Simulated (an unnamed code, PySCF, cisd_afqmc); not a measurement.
Species: CHF₃, charge 0, singlet. CHF3 (fluoroform, SMILES C(F)(F)F).
B3LYP-D3(BJ)/def2-TZVP minimum from the unnamed code:
```
C
F 1 1.3402
F 1 1.3402 2 108.50
F 1 1.3402 2 108.50 3 117.69
H 1 1.0903 2 110.43 4 121.16
```
Charge 0, spin multiplicity 1.

Atomisation energy term by term, kcal/mol (programs: unnamed code, cisd_afqmc). Open shells are spin-unrestricted; no spin-orbit coupling. Correlated methods leave the cores frozen. Rows without X2C or -DK are non-relativistic. The Monte Carlo rows (phaseless AFQMC, CISD trial, step 0.005/hartree) carry one-sigma bars that omit the constraint's bias. Outlying blocks are dropped, and bars are widened where a walk drifts. Over all cases where full CI ran beside it in this data, AFQMC minus full CI had a median of +0.1 mEh and passed +0.4 mEh in a tenth of the cases. CBS(X,Y): correlation extrapolated as X^-3, Hartree-Fock from the larger set (Q,5: extrapolated as (X+1)exp(-9√X)). A bracket is a step between two methods taken in the basis named. '+ core + X2C': CCSD(T) terms for core correlation (cc-pwCVTZ) and scalar relativity (cc-pVTZ-DK). For partners of very few electrons the exact lower level stands in for a higher one.

```
term                                                          basis  kcal/mol
-----------------------  ------------------------------------------  --------
Hartree-Fock                                   CBS(cc-pVQZ,cc-pV5Z)    312.66
CCSD correlation                               CBS(cc-pVQZ,cc-pV5Z)    135.09
(T)                                            CBS(cc-pVQZ,cc-pV5Z)     11.09
CCSDT(Q) - CCSD(T)                                          cc-pVDZ      0.67
core correlation                                          cc-pwCVTZ      1.16
scalar relativity                                   X2C, cc-pVTZ-DK     -0.68
minus zero-point energy  Hessian by PySCF at B3LYP-D3(BJ)/def2-TZVP    -15.73
sum: D0                                                                 444.3
```

The step beyond CCSD(T) by other levels: AFQMC/CISD in cc-pVTZ 0.30 ± 0.30; AFQMC/CISD in cc-pVQZ 1.27 ± 0.28 kcal/mol.
